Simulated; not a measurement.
in.yaml

```yaml
crystal:
  periodic: [false, false, false]
  atoms:
    - {symbol: Al, position_ang: [0.060669, -0.106577, 1.402267]}
    - {symbol: C, position_ang: [-0.104205, 0.204036, -0.768051]}
    - {symbol: O, position_ang: [-0.027585, -0.065051, -1.881499]}
    - {symbol: H, position_ang: [0.055524, 1.454218, 1.480618]}
basis:
  gaussian: {orbitals: STO-3G}
magnetization: {spin_polarized: false}
hamiltonian: {pseudopotentials: {relativity: none}}
correlation: {method: fic_mrcisd_q, electrons: valence}
output: {forces: true}
```

```sh
$ dft run in.yaml --threads 1 --pin off --events-out ev --progress --plain --max-ram 2393MiB
```

Q: One thing in this input was set wrong on purpose, beside settings that are merely unusual. What is the gravest fault, and what does the program do?

A: Method needs an active space. How the run ends: refused.
```
Error: this correlation method needs an active space: name one as the reference
```

The CCSD(T)/STO-3G run behind this (4 atoms in its input) lasted 0.03 s of wall time on one thread of Intel Xeon 6975P-C. The host was shared with other jobs. The program was a development build.
